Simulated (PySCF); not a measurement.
**triplet ClF: levels of theory compared**

We compute a comparison of 6 runs (UB2PLYP/cc-pVTZ, UB3LYP/cc-pVTZ, UBHLYP/cc-pVTZ, UBLYP/cc-pVTZ, UTPSS/cc-pVTZ, USCS-MP2/cc-pVTZ) of triplet ClF. 

The calculation is run with PySCF 2.14.0.

2 further runs of the same task are left out: 2 set aside as unsound or not needed.

## Step 1: Starting point

ClF has 2 atoms, charge 0, and is taken as a triplet. SMILES of the parent species: `FCl`. Geometry: relaxed at PBE0-D4/def2-TZVP. That shape belongs to the parent species and isn't relaxed for this state.

Bond lengths: F1–Cl2 1.620 Å.

## Step 2: A single-point energy at UB2PLYP/cc-pVTZ (run 1)

File input.xyz:

```xyz
2
ClF
F      0.000000     0.000000     0.031290
Cl     0.000000     0.000000     1.650960
```

File calc.py:

```python
from pyscf import gto, dft, mp

molecule = gto.Mole()
molecule.atom = 'input.xyz'
molecule.max_memory = 1860
molecule.charge = 0
molecule.verbose = 4
molecule.basis = 'cc-pvtz'
molecule.spin = 2
molecule.build()

mf = dft.UKS(molecule)
mf.xc = '0.53*HF + 0.47*B88, 0.73*LYP'
mf.conv_tol = 1e-10
mf.grids.level = 5
mf.kernel()
if not mf.converged:
    mf = mf.newton().run(mf.mo_coeff, mf.mo_occ)

pt = mp.MP2(mf, frozen=6).run()
etot = mf.e_tot + 0.27 * pt.e_corr
print('PT2 part  %.8f' % (0.27 * pt.e_corr))
print(f'total energy: {etot:.8f} hartree')
```

Command:

```console
$ OMP_NUM_THREADS=1 python calc.py
```

Output:

```text
PySCF version 2.14.0

[INPUT] num. atoms = 2
[INPUT] num. electrons = 26
[INPUT] charge = 0
[INPUT] spin (= nelec alpha-beta = 2S) = 2
[INPUT] symmetry False subgroup None
[INPUT] Mole.unit = angstrom
[INPUT] Symbol           X                Y                Z      unit          X                Y                Z       unit  Magmom
[INPUT]  1 F      0.000000000000   0.000000000000   0.031290000000 AA    0.000000000000   0.000000000000   0.059129530438 Bohr   0.0
[INPUT]  2 Cl     0.000000000000   0.000000000000   1.650960000000 AA    0.000000000000   0.000000000000   3.119862242612 Bohr   0.0

nuclear repulsion = 49.9880304449425
number of shells = 18
number of NR pGTOs = 101
number of NR cGTOs = 64
basis = cc-pvtz
ecp = {}

[... 35 lines left out ...]
WARN: beta  nocc = 12  HOMO -0.357806158737944 >= LUMO -0.357806158737926
[... 1 line left out ...]
WARN: HOMO -0.153549156109264 >= LUMO -0.357806158737926
[... 50 lines left out ...]
converged SCF energy = -559.572089972319  <S^2> = 2.0114492  2S+1 = 3.0076231
[... 1 line left out ...]
******** <class 'pyscf.mp.ump2.UMP2'> ********
nocc = (np.int64(8), np.int64(6)), nmo = (58, 58)
frozen orbitals 6
E(UMP2) = -560.093417885688  E_corr = -0.52132791336929
E(SCS-UMP2) = -560.071320232458  E_corr = -0.499230260138594
E_corr(same-spin) = -0.145803733736024
E_corr(oppo-spin) = -0.375524179633266
PT2 part  -0.14075854
total energy: -559.71284851 hartree
```

Wall time 6.9 s (1 thread of Arm Neoverse V2, shared host); peak memory 0.31 GiB.

## Step 3: A single-point energy at UB3LYP/cc-pVTZ (run 2)

File run.py:

```python
from pyscf import gto, dft

mol = gto.Mole()
mol.atom = [
    ('F', (-0.000000, -0.000000, 0.031290)),
    ('Cl', (0.000000, 0.000000, 1.650960)),
]
mol.spin = 2
mol.charge = 0
mol.verbose = 3
mol.basis = 'cc-pvtz'
mol.max_memory = 1860
mol.build()

myscf = dft.UKS(mol)
myscf.xc = 'b3lyp'
myscf.grids.level = 5
myscf.conv_tol = 1e-10
myscf.kernel()
if not myscf.converged:
    myscf = myscf.newton().run(myscf.mo_coeff, myscf.mo_occ)

e_final = myscf.e_tot
print('Final energy', e_final)
```

Command:

```console
$ OMP_NUM_THREADS=1 python run.py
```

Output:

```text
WARN: HOMO -0.162158544678396 >= LUMO -0.331753356699872

WARN: HOMO -0.17602437106868 >= LUMO -0.209037190432683

WARN: HOMO -0.215681603056765 >= LUMO -0.241247781302073

WARN: HOMO -0.213583569838947 >= LUMO -0.233304809841441

WARN: HOMO -0.215893288922478 >= LUMO -0.232955872623991

WARN: HOMO -0.215154411537078 >= LUMO -0.231871265481503

WARN: HOMO -0.215518461334447 >= LUMO -0.232186470702665

WARN: HOMO -0.215503069937039 >= LUMO -0.232182627379316

WARN: HOMO -0.215500343452314 >= LUMO -0.232179801249902

WARN: HOMO -0.215499593523131 >= LUMO -0.232179734355295

WARN: HOMO -0.215499531334428 >= LUMO -0.232179823780434

WARN: HOMO -0.215499456409111 >= LUMO -0.232179900462548

converged SCF energy = -559.913798869389  <S^2> = 2.0052506  2S+1 = 3.0034984
Final energy -559.9137988693892
```

It took 6.6 s on 1 thread of Arm Neoverse V2, shared host; peak memory 0.31 GiB.

Runs 3 to 5 aren't shown in full; the table further down has their settings and results.

## Step 4: A single-point energy at USCS-MP2/cc-pVTZ (run 6)

File calc.py:

```python
from pyscf import gto, mp

mol = gto.M(
    atom='''
F      0.000000     0.000000     0.059130
Cl     0.000000     0.000000     3.119862
''',
    max_memory=1860,
    spin=2,
    verbose=3,
    basis='cc-pvtz',
    unit='bohr',
)

calc0 = mol.UHF()
calc0.conv_tol = 1e-10
calc0.kernel()
if not calc0.converged:
    calc0 = calc0.newton().run(calc0.mo_coeff, calc0.mo_occ)

pt = mp.MP2(calc0, frozen=6).run()
etot = calc0.e_tot + 1.2 * pt.e_corr_os + pt.e_corr_ss / 3
print('E = %.10f Eh' % etot)
```

Command:

```console
$ OMP_NUM_THREADS=1 python calc.py
```

Output:

```text
WARN: HOMO -0.137261184278007 >= LUMO -0.392014530368813

converged SCF energy = -558.790006584658  <S^2> = 2.0225185  2S+1 = 3.014975
E(UMP2) = -559.214545994066  E_corr = -0.424539409408467
E(SCS-UMP2) = -559.200224292036  E_corr = -0.410217707378264
E = -559.2002242920 Eh
```

It took 1.1 s on 1 thread of Arm Neoverse V2, shared host; peak memory 0.14 GiB.

## Step 5: The series

```
run             level  frozen core orbitals  integration grid  energy (Eh)  dipole moment (D) of the reference  HOMO energy (eV)   ⟨S²⟩  wall time
  1   UB2PLYP/cc-pVTZ                     6                 5  -559.712849                                1.17             -7.69  2.011      6.9 s
  2    UB3LYP/cc-pVTZ                     –                 5  -559.913799                                0.82             -5.86  2.005      6.6 s
  3    UBHLYP/cc-pVTZ                     –                 5  -559.855053                                1.13             -7.70  2.010      6.9 s
  4     UBLYP/cc-pVTZ                     –                 5  -559.899693                                0.62             -4.39  2.003      6.3 s
  5     UTPSS/cc-pVTZ                     –                 5  -559.931177                                0.64             -4.64  2.004       13 s
  6  USCS-MP2/cc-pVTZ                     6                 –  -559.200224                                1.56            -10.30  2.023      1.1 s
```

## Step 6: Results

| quantity | value |
| --- | --- |
| run 6: total energy | -559.20022 Eh |
| run 6: dipole moment (Hartree–Fock density) | 1.56 D |
| run 6: HOMO energy (Hartree–Fock orbitals) (highest over α and β) | -10.30 eV |
| run 6: LUMO energy (Hartree–Fock orbitals) (lowest over α and β) | -1.09 eV |
| run 6: correlation energy (6 core orbitals frozen) | -410.2 mEh |
| run 6: ⟨S²⟩ of the reference determinant | 2.023 |

What this shows: Over runs 1, 2, 3, 4, 5 the dipole moment (its size) runs from 0.62 D (UBLYP/cc-pVTZ) to 1.17 D (UB2PLYP/cc-pVTZ). A double hybrid's value is that of its SCF part. Totals of different functionals can't be ranked against each other. All runs together took 40 s, the longest 13 s.
